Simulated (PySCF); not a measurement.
# RPA/STO-3G run of FLi (SMILES [Li][F])

Aim: the energy change on altering one bond length of FLi at RPA/STO-3G, from 2 runs. Input form: a Python script.

The calculation is run with PySCF 2.14.0.

## 1. The molecule

FLi: 2 atoms, total charge 0, spin state singlet. As SMILES, `[Li][F]`. The shape is that of a PBE0-D4/def2-TZVP optimisation.

Bond lengths: Li1–F2 1.560 Å.

## 2. The energy at RPA/STO-3G

calc.py reads:

```python
from pyscf import gto
from pyscf.gw.rpa import RPA

mol = gto.Mole()
mol.atom = '''
Li    -1.255591     0.412659    -0.651861
F      1.255591    -0.412659     0.651861
'''
mol.unit = 'bohr'
mol.spin = 0
mol.basis = 'sto-3g'
mol.max_memory = 1860
mol.verbose = 3
mol.build()

mf = mol.RHF()
mf.conv_tol = 1e-10
mf.kernel()
if not mf.converged:
    mf = mf.newton().run(mf.mo_coeff, mf.mo_occ)

rpa = RPA(mf, frozen=1)
rpa.kernel()
e_exx = mf.e_tot
energy = e_exx + rpa.e_corr
print(f'total energy: {energy:.8f} hartree')
```

Launch:

```
$ OMP_NUM_THREADS=1 python calc.py
```

Standard output:

```text
converged SCF energy = -105.362958800913
E(RPA) = -105.43019559618  E_corr = -0.0545592305736399  E_hf = -105.375636365606
total energy: -105.41751803 hartree
```

It took 1.3 s on 1 thread of Intel Xeon Platinum 8259CL at 2.50GHz (Skylake/Cascade Lake), shared host; peak memory 0.12 GiB.

## 3. The distorted shape

calc.py reads:

```python
from pyscf import gto, scf
from pyscf.gw.rpa import RPA

system = gto.Mole()
system.atom = '''
Li    -3.264525     1.072911    -1.694833
F      1.255591    -0.412659     0.651861
'''
system.basis = 'sto-3g'
system.unit = 'bohr'
system.verbose = 4
system.max_memory = 1860
system.build()

mf = scf.RHF(system)
mf.conv_tol = 1e-10
mf.kernel()
if not mf.converged:
    mf = mf.newton().run(mf.mo_coeff, mf.mo_occ)

rpa = RPA(mf, frozen=1)
rpa.kernel()
e_exx = mf.e_tot
energy = e_exx + rpa.e_corr
print('E(%s) = %.9f' % ('RPA', energy))
```

Launch:

```
$ OMP_NUM_THREADS=1 python calc.py
```

Standard output:

```text
PySCF version 2.14.0

[INPUT] num. atoms = 2
[INPUT] num. electrons = 12
[INPUT] charge = 0
[INPUT] spin (= nelec alpha-beta = 2S) = 0
[INPUT] symmetry False subgroup None
[INPUT] Mole.unit = bohr
[INPUT] Symbol           X                Y                Z      unit          X                Y                Z       unit  Magmom
[INPUT]  1 Li    -1.727512234479   0.567760050545  -0.896866999915 AA   -3.264525000000   1.072911000000  -1.694833000000 Bohr   0.0
[INPUT]  2 F      0.664430143436  -0.218369738681   0.344949985888 AA    1.255591000000  -0.412659000000   0.651861000000 Bohr   0.0

nuclear repulsion = 5.08932889127715
number of shells = 6
number of NR pGTOs = 30
number of NR cGTOs = 10
basis = sto-3g
ecp = {}

******** <class 'pyscf.scf.hf.RHF'> ********
method = RHF
initial guess = minao
damping factor = 0
level_shift factor = 0
DIIS = <class 'pyscf.scf.diis.CDIIS'>
diis_start_cycle = 1
diis_space = 8
diis_damp = 0
SCF conv_tol = 1e-10
SCF conv_tol_grad = None
SCF max_cycles = 50
direct_scf = True
direct_scf_tol = 1e-13
Set gradient conv threshold to 1e-05
Initial guess from minao.
init E= -104.786424929324
  HOMO = -0.524592327705861  LUMO = -0.062252876135766  gap/eV = 12.58090
cycle= 1 E= -105.000903928079  delta_E= -0.214  |g|= 0.256  |ddm|= 1.27

WARN: HOMO 0.0717469349161257 == LUMO 0.0717469349161263

cycle= 2 E= -98.962545256291  delta_E= 6.04  |g|= 3.49  |ddm|= 4.33
  HOMO = -0.0123625107802013  LUMO = 0.0119573123847604  gap/eV = 0.66178
cycle= 3 E= -105.15139034766  delta_E= -6.19  |g|= 0.156  |ddm|=  3.8
  HOMO = -0.132399711959708  LUMO = 0.0315445966788422  gap/eV = 4.46115
cycle= 4 E= -105.171869611564  delta_E= -0.0205  |g|= 0.0691  |ddm|= 0.283
  HOMO = -0.205935142646786  LUMO = 0.0549752314378112  gap/eV = 7.09973
cycle= 5 E= -105.184389458006  delta_E= -0.0125  |g|= 0.0199  |ddm|= 0.402
  HOMO = -0.174343839618022  LUMO = 0.0521991518416225  gap/eV = 6.16455
cycle= 6 E= -105.185084227393  delta_E= -0.000695  |g|= 0.016  |ddm|= 0.163
  HOMO = -0.181969622408915  LUMO = 0.0523752504703386  gap/eV = 6.37685
cycle= 7 E= -105.185294843199  delta_E= -0.000211  |g|= 0.00363  |ddm|= 0.048
  HOMO = -0.185143799028487  LUMO = 0.0531596299613341  gap/eV = 6.48457
cycle= 8 E= -105.185307978055  delta_E= -1.31e-05  |g|= 0.00182  |ddm|= 0.0198
  HOMO = -0.185543058062799  LUMO = 0.0530507852582628  gap/eV = 6.49247
cycle= 9 E= -105.185311540122  delta_E= -3.56e-06  |g|= 0.000143  |ddm|= 0.00684
  HOMO = -0.185588644589616  LUMO = 0.0530747007249761  gap/eV = 6.49436
cycle= 10 E= -105.185311563659  delta_E= -2.35e-08  |g|= 2.26e-05  |ddm|= 0.000555
  HOMO = -0.185589239638209  LUMO = 0.0530753071640384  gap/eV = 6.49439
cycle= 11 E= -105.18531156448  delta_E= -8.22e-10  |g|= 6.5e-06  |ddm|= 0.000125
  HOMO = -0.185588334732231  LUMO = 0.0530746415064982  gap/eV = 6.49435
cycle= 12 E= -105.18531156456  delta_E= -7.91e-11  |g|= 1.31e-06  |ddm|= 4.11e-05
  HOMO = -0.185587668509906  LUMO = 0.0530746236257489  gap/eV = 6.49433
Extra cycle  E= -105.185311564561  delta_E= -1.29e-12  |g|= 9.12e-07  |ddm|= 6.2e-06
converged SCF energy = -105.185311564561

******** <class 'pyscf.gw.rpa.RPA'> ********
method = RPA
nocc = 5  nmo = 9
frozen orbitals = 1
mem_avail = 1734.27  mem_blk = 0.00  auxlen = 73

******** <class 'pyscf.df.df.DF'> ********
auxbasis = auxmol.basis = {'Li': 'def2-svp-ri', 'F': 'def2-svp-ri'}
Lowest orbital energy difference:  2.3866e-01
E(RPA) = -105.268945622154  E_corr = -0.070751985938797  E_hf = -105.198193636216
E(RPA) = -105.256063550
```

Run time: 1 s. Hardware: 1 thread of Intel Xeon Platinum 8259CL at 2.50GHz (Skylake/Cascade Lake), shared host; peak memory 0.12 GiB.

## 4. Results

Level: RPA/STO-3G, 1 core orbital frozen.

```
                                                          quantity          value
                                         first shape: total energy  -105.41752 Eh
                 first shape: dipole moment (Hartree–Fock density)         3.59 D
                  first shape: HOMO energy (Hartree–Fock orbitals)       -9.22 eV
                  first shape: LUMO energy (Hartree–Fock orbitals)        2.20 eV
                first shape: HOMO–LUMO gap (Hartree–Fock orbitals)       11.42 eV
                     first shape: RPA correlation energy (valence)      -54.6 mEh
                                     distorted shape: total energy  -105.25606 Eh
             distorted shape: dipole moment (Hartree–Fock density)         5.74 D
              distorted shape: HOMO energy (Hartree–Fock orbitals)       -5.05 eV
              distorted shape: LUMO energy (Hartree–Fock orbitals)        1.44 eV
            distorted shape: HOMO–LUMO gap (Hartree–Fock orbitals)        6.49 eV
                 distorted shape: RPA correlation energy (valence)      -70.8 mEh
energy change with the Li1–F2 bond stretched from 1.560 to 2.807 Å       4.393 eV
```

One bond (distorted shape) is far stretched, which a spin-restricted single reference describes badly; a broken-symmetry solution may lie lower. With the Li1–F2 bond stretched from 1.560 to 2.807 Å the energy rises by 4.39 eV (101 kcal/mol). The first shape isn't relaxed at this level, so the change isn't measured from a minimum. A restricted reference can't describe the breaking bond well at this length.
